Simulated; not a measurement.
```yaml
crystal:
  periodic: [false, false, false]
  atoms:
    - {symbol: C, position_ang: [0.495899, 0.128559, 0.175312]}
    - {symbol: C, position_ang: [0.495899, 0.078559, 0.125312]}
    - {symbol: C, position_ang: [-0.287310, -1.170753, 0.210858]}
    - {symbol: O, position_ang: [-0.105314, -0.374218, 1.353843]}
    - {symbol: H, position_ang: [-1.093587, 1.511311, -0.358204]}
    - {symbol: H, position_ang: [0.597027, 1.968357, -1.003759]}
    - {symbol: H, position_ang: [1.577819, -0.033194, 0.109986]}
    - {symbol: H, position_ang: [0.240517, -2.122740, 0.205068]}
    - {symbol: H, position_ang: [-1.295750, -1.187121, -0.196994]}
basis:
  gaussian: {orbitals: def2-TZVP, nuclear_model: gaussian}
magnetization: {spin_polarized: true, initial_magnetization: 1}
hamiltonian: {xc: {name: HF}}
scf: {lower_state_search: light}
output: {forces: true}
```

```sh
$ dft run in.yaml --threads 4 --pin off --events-out ev --progress --plain --max-ram 10444MiB
```

Shortened log:

```
Functional definition: HF
1085 factors; their error is unknown
mean field evaluation 1: about -239.8634 eV, gradient 1.1e2 eV
mean field evaluation 2: about -245.9014 eV, gradient 5.5e1 eV
mean field evaluation 4: about -266.5934 eV, gradient 8.8e0 eV
mean field evaluation 8: about -268.5030 eV, gradient 2.2e0 eV
mean field evaluation 16: about -270.2265 eV, gradient 1.8e0 eV
mean field evaluation 32: about -267.7788 eV, gradient 2.2e1 eV
mean field evaluation 64: about -270.7981 eV, gradient 1.5e0 eV
mean field evaluation 96: about -270.0587 eV, gradient 3.2e0 eV
mean field evaluation 128: about -268.6151 eV, gradient 2.5e0 eV
mean field evaluation 160: about -262.4442 eV, gradient 1.7e1 eV
mean field evaluation 192: about -268.8859 eV, gradient 3.1e0 eV
mean field evaluation 224: about -268.3065 eV, gradient 9.1e0 eV
mean field evaluation 256: about -269.0040 eV, gradient 1.0e0 eV
mean field evaluation 288: about -263.7014 eV, gradient 4.6e0 eV
mean field evaluation 320: about -264.3821 eV, gradient 2.5e1 eV
mean field evaluation 352: about -269.9594 eV, gradient 2.9e0 eV
mean field evaluation 384: about -270.6304 eV, gradient 1.2e0 eV
a density is far from that of the atoms, so the factors are made again for it
1317 factors; integrals over basis functions are off by at most 1.0e-3 eV
mean field -270.87500147 eV, -9.9544726984 hartree, gradient 2.5e-5 eV, S^2 1.645533; 0 other end points of the search recorded, 1 dependent functions left out
reference -270.87500147 eV, -9.9544726984 hartree; 16, 15 occupied and 137, 138 virtual orbitals, 1317 factors
Total energy: -270.87500147 eV, -9.9544726984 hartree
Atom 0 at     0.495899     0.128559     0.175312 Å, force   -61.041560 66038.937052 66037.096157 eV/Å
Atom 1 at     0.495899     0.078559     0.125312 Å, force    59.297931 -66017.357681 -66057.564898 eV/Å
Atom 2 at    -0.287310    -1.170753     0.210858 Å, force    -9.015889   -10.018656     4.824874 eV/Å
Atom 3 at    -0.105314    -0.374218     1.353843 Å, force    -6.073644    -9.762573    14.990135 eV/Å
Atom 4 at    -1.093587     1.511311    -0.358204 Å, force     0.705156     0.085711    -0.260470 eV/Å
Atom 5 at     0.597027     1.968357    -1.003759 Å, force    -0.565300    -0.319365     0.221303 eV/Å
Atom 6 at     1.577819    -0.033194     0.109986 Å, force    16.436547    -2.691664     0.793096 eV/Å
Atom 7 at     0.240517    -2.122740     0.205068 Å, force    -0.419184     0.337250    -0.113088 eV/Å
Atom 8 at    -1.295750    -1.187121    -0.196994 Å, force     0.675942     0.789928     0.012892 eV/Å
Dipole moment:    -0.593096     0.216800    -0.645228 e Å
```

Something in this input is off. What?

One atom was put on top of another. Self-consistency was reached. The result belongs to that input, not to the molecule as meant.
